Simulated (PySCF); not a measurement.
**AlO (oxoaluminum): USVWN5/STO-3G**

What is the vertical doublet–quartet gap of AlO (oxoaluminum) at USVWN5/STO-3G? Input form: a Python script.

Program for the calculation: PySCF 2.14.0.

17 further runs of the same task are left out: 7 that didn't finish, 10 set aside as unsound or not needed.

### 1 The structure to begin with

AlO has 2 atoms, charge 0, and is taken as a doublet. SMILES: `[O]=[Al]`. The coordinates come from a PBE0-D4/def2-TZVP relaxation.

Bond lengths: O1–Al2 1.620 Å.

### 2 The energy at USVWN5/STO-3G

Contents of job.py:

```python
from pyscf import gto, dft

system = gto.M(
    atom=[
    ('O', (0.000000, -0.000000, -0.024920)),
    ('Al', (-0.000000, 0.000000, 1.594970)),
],
    spin=1,
    max_memory=1860,
    basis='sto-3g',
    verbose=3,
)

myscf = dft.UKS(system, xc='svwn')
myscf.grids.level = 5
myscf.conv_tol = 1e-10
myscf.kernel()
if not myscf.converged:
    myscf = myscf.newton().run(myscf.mo_coeff, myscf.mo_occ)

etot = myscf.e_tot
print('E = %.10f Eh' % etot)
```

Run with:

```
$ OMP_NUM_THREADS=1 python job.py
```

Log:

```text
converged SCF energy = -311.976072980255  <S^2> = 0.75136127  2S+1 = 2.0013608
E = -311.9760729803 Eh
```

It took 1.3 s on 1 thread of Arm Neoverse V2, shared host; peak memory 0.13 GiB.

### 3 The quartet, same level

Contents of job.py:

```python
from pyscf import gto, dft

mol = gto.M(
    atom='O 0.000000 -0.000000 -0.024920; Al -0.000000 0.000000 1.594970',
    spin=3,
    max_memory=1860,
    charge=0,
    basis='sto-3g',
    verbose=3,
)

myscf = dft.UKS(mol)
myscf.xc = 'svwn'
myscf.conv_tol = 1e-10
myscf.grids.level = 5
myscf.kernel()
if not myscf.converged:
    myscf = myscf.newton().run(myscf.mo_coeff, myscf.mo_occ)

e_final = myscf.e_tot
print('Final energy', e_final)
```

Run with:

```
$ OMP_NUM_THREADS=1 python job.py
```

Log:

```text
WARN: HOMO 0.0584578645165244 >= LUMO -0.373693665148606

WARN: HOMO 0.159470819313974 >= LUMO 0.0788511584185597

WARN: HOMO 0.162339417787634 >= LUMO -0.0043394905752443

WARN: HOMO 0.1673190383623 >= LUMO -0.0381476530556634

WARN: HOMO 0.168463631120809 >= LUMO -0.048099467100832

WARN: HOMO 0.170643803408217 >= LUMO -0.0531225420292864

WARN: HOMO 0.171014993327696 >= LUMO -0.0543334620985807

WARN: HOMO 0.170777194249143 >= LUMO -0.0550724218932734

WARN: HOMO 0.17063685520748 >= LUMO -0.0553073975511716

WARN: HOMO 0.170618191152875 >= LUMO -0.0552914025629234

WARN: HOMO 0.170618662927493 >= LUMO -0.0552590202717064

WARN: HOMO 0.170619352289342 >= LUMO -0.0552546337792698

WARN: HOMO 0.17061998612041 >= LUMO -0.0552539436856349

WARN: HOMO 0.170619996968208 >= LUMO -0.0552539129860911

WARN: HOMO 0.170619995826647 >= LUMO -0.0552539187806226

converged SCF energy = -311.762328244474  <S^2> = 3.750565  2S+1 = 4.0002825
Final energy -311.76232824447436
```

Wall time 1.4 s (1 thread of Arm Neoverse V2, shared host); peak memory 0.13 GiB.

### 4 What came out

Level: USVWN5/STO-3G.

| quantity | value |
| --- | --- |
| doublet: total energy | -311.97607 Eh |
| doublet: dipole moment | 2.39 D |
| doublet: HOMO energy (highest over α and β) | -0.88 eV |
| doublet: LUMO energy (lowest over α and β) | 0.06 eV |
| doublet: ⟨S²⟩ | 0.751 |
| quartet: total energy | -311.76233 Eh |
| quartet: dipole moment | 1.27 D |
| quartet: ⟨S²⟩ | 3.751 |
| vertical energy of the quartet above the doublet | 5.816 eV |

What this shows: At this shape the quartet lies 5.82 eV (561 kJ/mol) above the doublet. In a minimal basis such a difference can be off by several eV, whatever the method.
